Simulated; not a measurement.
Input file:

```yaml
crystal:
  periodic: [false, false, false]
  atoms:
    - {symbol: Ta, position_ang: [0.000000, 0.000000, 0.000000]}
    - {symbol: O, position_ang: [0.000000, 0.000000, 1.864200]}
basis:
  gaussian: {orbitals: def2-SVP}
total_charge: 1
magnetization: {spin_polarized: true, initial_magnetization: 2}
correlation: {method: bccd_t, electrons: valence}
output: {forces: true}
```

```sh
$ dft run in.yaml --threads 1 --pin off --events-out ev --progress --plain --max-ram 2393MiB
```

Q: Roughly how long does this take on 1 thread of Arm Neoverse V2, shared host, and how much host memory?

A: 46 s wall and 0.26 GiB.

```
443 factors; integrals over basis functions are off by at most 9.5e-4 eV
mean field evaluation 1: about -3540.1927 eV, gradient 6.5e1 eV
mean field evaluation 2: about -3540.2708 eV, gradient 6.5e1 eV
mean field evaluation 4: about -3559.5724 eV, gradient 1.2e1 eV
mean field evaluation 8: about -3560.5030 eV, gradient 1.0e0 eV
mean field evaluation 16: about -3561.1519 eV, gradient 6.6e-3 eV
mean field evaluation 32: about -3561.3075 eV, gradient 3.0e-2 eV
mean field evaluation 64: about -3561.3095 eV, gradient 4.1e-2 eV
mean field evaluation 96: about -3554.6847 eV, gradient 4.0e-1 eV
mean field evaluation 128: about -3561.3075 eV, gradient 1.4e-2 eV
mean field evaluation 160: about -3560.4106 eV, gradient 2.7e-6 eV
...
mean field -3561.30966863 eV, -130.8757163797 hartree, gradient 1.5e-9 eV, S^2 2.777366; 55 other end points of the search recorded, 0 dependent functions left out
determinant -3561.30966863 eV, -130.8757163797 hartree, with singles and doubles -3571.70513957 eV, -131.2577428905 hartree
determinant -3561.30749410 eV, -130.8756364674 hartree, with singles and doubles -3571.70798451 eV, -131.2578474402 hartree
determinant -3560.54712084 eV, -130.8476932652 hartree, with singles and doubles -3571.49236297 eV, -131.2499234949 hartree
determinant -3560.51000525 eV, -130.8463292924 hartree, with singles and doubles -3570.80522474 eV, -131.2246716304 hartree
determinant -3560.48638867 eV, -130.8454613992 hartree, with singles and doubles -3571.52612997 eV, -131.2511644089 hartree
determinant -3560.41879625 eV, -130.8429774236 hartree, with singles and doubles -3571.66542151 eV, -131.2562832787 hartree
determinant -3560.41059892 eV, -130.8426761773 hartree, with singles and doubles -3569.14497924 eV, -131.1636587338 hartree
determinant -3559.97437215 eV, -130.8266451393 hartree, with singles and doubles -3570.60333083 eV, -131.2172521661 hartree
determinant -3559.68125291 eV, -130.8158732058 hartree, with singles and doubles -3569.44854812 eV, -131.1748146844 hartree
determinant -3559.66195998 eV, -130.8151642036 hartree, with singles and doubles -3569.38168404 eV, -131.1723574746 hartree
determinant -3559.59372077 eV, -130.8126564591 hartree, with singles and doubles -3568.68910716 eV, -131.1469057436 hartree
determinant -3559.53199351 eV, -130.8103880239 hartree, with singles and doubles -3568.04377829 eV, -131.1231903452 hartree
determinant -3559.48954931 eV, -130.8088282284 hartree, with singles and doubles -3568.01513309 eV, -131.1221376537 hartree
determinant -3559.44586867 eV, -130.8072229946 hartree, with singles and doubles -3569.45089969 eV, -131.1749011028 hartree
determinant -3559.36252764 eV, -130.8041602681 hartree, with singles and doubles -3568.29860518 eV, -131.1325550607 hartree
determinant -3559.19676971 eV, -130.7980687765 hartree, with singles and doubles -3568.30669151 eV, -131.1328522277 hartree
determinant -3559.19348861 eV, -130.7979481985 hartree, with singles and doubles -3568.30353048 eV, -131.1327360622 hartree
determinant -3558.94846309 eV, -130.7889436767 hartree, with singles and doubles -3567.61850280 eV, -131.1075617594 hartree
determinant -3558.93156064 eV, -130.7883225232 hartree, with singles and doubles -3568.50007518 eV, -131.1399589468 hartree
determinant -3558.85413329 eV, -130.7854771204 hartree, with singles and doubles -3569.47540405 eV, -131.1758016214 hartree
determinant -3558.81939015 eV, -130.7842003335 hartree, with singles and doubles -3568.27493904 eV, -131.1316853463 hartree
determinant -3558.59758505 eV, -130.7760491465 hartree, with singles and doubles -3566.96114019 eV, -131.0834041289 hartree
determinant -3558.57442442 eV, -130.7751980091 hartree, with singles and doubles -3567.93376454 eV, -131.1191474145 hartree
determinant -3557.86319987 eV, -130.7490609889 hartree, with singles and doubles -3567.56563217 eV, -131.1056187994 hartree
determinant -3557.83619293 eV, -130.7480685022 hartree, with singles and doubles -3567.50751396 eV, -131.1034829944 hartree
determinant -3561.30966863 eV, -130.8757163797 hartree, with singles and doubles -3571.81150075 eV, -131.2616515917 hartree
determinant -3561.30749410 eV, -130.8756364674 hartree, with singles and doubles -3571.81229539 eV, -131.2616807942 hartree
determinant -3560.54712084 eV, -130.8476932652 hartree, with singles and doubles -3571.72775928 eV, -131.2585741495 hartree
determinant -3560.48638867 eV, -130.8454613992 hartree, with singles and doubles -3571.73478018 eV, -131.2588321627 hartree
determinant -3560.41879625 eV, -130.8429774236 hartree, with singles and doubles -3571.71029579 eV, -131.2579323779 hartree
1 core orbitals not correlated: weight in the atoms' cores, before any rotation towards them, 1.000 or more for the frozen orbitals, at most 0.000 for the correlated occupied ones
reference -3561.30749410 eV, -130.8756364674 hartree; 10, 8 occupied and 35, 37 virtual orbitals, 443 factors
second order -9.21287818 eV of doubles, -0.00000000 eV of singles
...
cycle  13  -10.27123301 eV  change    4.4e-4 eV  update   2.4e-4
cycle  14  -10.27105728 eV  change    1.8e-4 eV  update   1.5e-4
cycle  15  -10.27095172 eV  change    1.1e-4 eV  update   8.5e-5
cycle  16  -10.27107053 eV  change   -1.2e-4 eV  update   4.6e-5
cycle  17  -10.27097099 eV  change    1.0e-4 eV  update   2.8e-5
cycle  18  -10.27100816 eV  change   -3.7e-5 eV  update   1.7e-5
cycle  19  -10.27099761 eV  change    1.1e-5 eV  update   1.0e-5
cycle  20  -10.27098445 eV  change    1.3e-5 eV  update   6.4e-6
cycle  21  -10.27099348 eV  change   -9.0e-6 eV  update   3.0e-6
cycle  22  -10.27099081 eV  change    2.7e-6 eV  update   1.8e-6
perturbative correction -0.96961884 eV, -0.0356328350 hartree
the calculation of the forces begins
Total energy: -3572.54810375 eV, -131.2887212528 hartree
Atom 0 at     0.000000     0.000000     0.000000 Å, force     0.000000    -0.000000     6.439772 eV/Å
Atom 1 at     0.000000     0.000000     1.864200 Å, force    -0.000000    -0.000000    -6.439772 eV/Å
Dipole moment:    -0.000000     0.000000    -0.958617 e Å
```

Forces (eV/Å):
```
Ta   0.000  0.000  6.440
O    0.000  0.000 -6.440
```

The singles that turn the determinant into the Brueckner one have T1 = 0.129.
